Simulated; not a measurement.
hcp Re

Method: PBE (plane waves, PAW).

Numerical settings: plane-wave cutoff 500 eV, 20×20×1 k mesh (along the axes of the cell as run), Fermi–Dirac smearing 0.1 eV, scalar-relativistic PAW data made under PBE.

Cell: relaxed at this level.

```
Quantity                               Result
----------------------------------  ---------
surface energy of the (10-11) face  3.81 J/m²
work function of the (10-11) face     4.02 eV
```

The slab of 12 atoms is relaxed and unreconstructed.

Spin–orbit coupling is not included.

Computed values are for the static lattice.
